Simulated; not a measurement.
in.yaml

```yaml
crystal:
  periodic: [false, false, false]
  atoms:
    - {symbol: Zr, position_ang: [0.000000, 0.000000, 0.000000]}
    - {symbol: C, position_ang: [0.000000, 0.000000, 1.929800]}
basis:
  gaussian: {orbitals: def2-SVP}
total_charge: 1
magnetization: {spin_polarized: false, initial_magnetization: 3}
hamiltonian: {pseudopotentials: {relativity: scalar}}
correlation: {active_space: {ras: {orbitals: [6, 3, 35], electrons: 15, max_holes: 2, max_particles: 2}, fixed_orbitals: true}}
accuracy: high
symmetry: c1
```

```sh
$ dft run in.yaml --threads 1 --pin off --events-out ev --progress --plain --max-ram 2393MiB
```

Problem. What does the program do with this input?

Solution. Refused. The input was made wrong on purpose (unknown input key), so the run isn't a sound calculation of what was asked.
```
Error: YAML parse error: error: line 13 column 1: unknown field `symmetry`, expected one of crystal, accuracy, basis, kpoints, hamiltonian, magnetization, projection, total_charge, correlation, batch, efield, external_charges, scf, relax, neb, saddle, md, ramp, phonons, dielectric, real_time, elastic, magnetic_configurations, gw, evaluate, workflow, output, checkpoint, execution
  --> <input>:13:1
   |
11 | correlation: {active_space: {ras: {orbitals: [6, 3, 35], electron…
12 | accuracy: high
13 | symmetry: c1
   | ^ unknown field `symmetry`, expected one of crystal, accuracy, basis, kpoints, hamiltonian, magnetization, projection, total_charge, correlation, batch, efield, external_charges, scf, relax, neb, saddle, md, ramp, phonons, dielectric, real_time, elastic, magnetic_configurations, gw, evaluate, workflow, output, checkpoint, execution
```

Run time: the run behind this (2 atoms in its input) lasted 0.03 s of wall time on one thread of Arm Neoverse V1. The host was shared, and the program was a development build.
